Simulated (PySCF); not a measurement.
## EPR parameters of C4H6NO

Species: C4H6NO (doublet state).
Z-matrix (Å and degrees, GFN2-xTB geometry), rows numbered from 1:
```
C 
C   1  1.3800
C   2  1.4927  1  117.34
O   3  1.2000  2  125.04  1   -10.84
N   2  1.3157  1  128.86  3   174.88
C   5  1.4129  2  121.98  1    14.73
H   1  1.0752  2  122.59  3  -171.26
H   1  1.0756  2  118.86  3     1.76
H   3  1.1036  2  112.41  1   169.61
H   6  1.0919  5  107.76  2   148.07
H   6  1.0967  5  108.56  2   -96.79
H   6  1.0958  5  114.92  2    25.05
```

The hyperfine couplings belong to this conformer and change with its torsions.

The species is `[CH2]/C(C=O)=N\C` [radical].

Computed with PySCF, UKS B3LYP, pcH-1 on C H N O, non-relativistic, mean-field spin-orbit, GIAO. Geometry: GFN2-xTB, one conformer, isolated molecule. A GFN2-xTB geometry isn't a minimum of the functional, and hyperfine couplings can be far from their values at a DFT geometry. The frame is twisted about the C2–N5 bond at this geometry (dihedral C1–C2–N5–C6 = 15°); couplings at other torsion angles weren't computed. Stability of the SCF solution: not tested. ⟨S²⟩ is 0.784 where a pure state has 0.75.

```
g1, g2, g3                      : 2.00219, 2.00317, 2.00483
g_iso                           : 2.00340
Form of g                       : rhombic: the two nearest values differ by 37 % of g3 − g1
⟨S²⟩                            : 0.7841 (exact 0.7500)
α and β electrons               : 23, 22
HOMO–LUMO gap, α and β orbitals : 4.84, 3.66 eV
```

Isotropic coupling and dipolar principal values T1 to T3, in mT (MHz turned into mT with g_iso):

| atom | isotope | a_iso | T1 | T2 | T3 | Mulliken spin population |
| --- | --- | --- | --- | --- | --- | --- |
| C1 | 13C | 2.05 | -1.94 | -1.88 | 3.82 | 0.73 |
| C2 | 13C | -1.67 | -1.03 | 0.36 | 0.67 | -0.23 |
| C3 | 13C | 0.28 | -0.07 | 0.01 | 0.06 | 0.02 |
| O4 | 17O | 0.09 | -0.26 | -0.19 | 0.45 | -0.04 |
| N5 | 14N | 0.77 | -0.93 | -0.91 | 1.84 | 0.55 |
| C6 | 13C | -0.76 | -0.08 | 0.01 | 0.07 | -0.04 |
| H7 | 1H | -1.54 | -0.84 | -0.06 | 0.90 | -0.03 |
| H8 | 1H | -1.57 | -0.94 | -0.04 | 0.98 | -0.03 |
| H9 | 1H | 0.02 | -0.09 | -0.06 | 0.14 | 0.00 |
| H10 | 1H | 1.40 | -0.14 | -0.12 | 0.26 | 0.02 |
| H11 | 1H | 3.58 | -0.13 | -0.09 | 0.22 | 0.04 |
| H12 | 1H | 0.40 | -0.15 | -0.02 | 0.17 | 0.01 |

The largest Mulliken spin populations are on C1 (+0.73), N5 (+0.55) and C2 (-0.23). The positive populations add up to 1.36 and the negative ones to -0.36, together 2S = 1. The angles at C1 add up to 359.6°, so it is planar; its axial dipolar tensor and the negative couplings of its protons fit spin in a p orbital normal to that plane.

Axes: g3 points within 15° of the C1–H8 bond.

Under fast tumbling the dipolar parts average out, and these isotropic splittings remain: 3 × 1H (H10/H11/H12, I = 1/2, 4 lines) with 1.79 mT, 1 × 1H (H8, I = 1/2, 2 lines) with 1.57 mT, 1 × 1H (H7, I = 1/2, 2 lines) with 1.54 mT and 1 × 14N (N5, I = 1, 3 lines) with 0.77 mT.

Nuclei that the bonding pattern makes equivalent are averaged, as if the motion that swaps them (rotation, inversion, ring flip) were fast. H7 and H8 aren't averaged: C1 is flat or nearly so (angle sum 360°), and its turn about the short C1–C2 bond (1.38 Å) is taken as slow. The three 1H nuclei of mean +50.2 MHz run from 11.2 to 100.3 MHz in the frozen geometry.

The 13C coupling of C1 (57.5 MHz) shows only in satellite lines or after enrichment, since that isotope makes up about 1.07 % of natural carbon.

Examples of negative spin density at the nucleus (bohr⁻³): C2 (-0.0416), C6 (-0.0191) and H8 (-0.0099).

Hardware: Arm Neoverse V1, one thread, no GPU, shared host. Cost: 38 s wall (grids of density and orbitals included), 0.72 GiB resident at most.
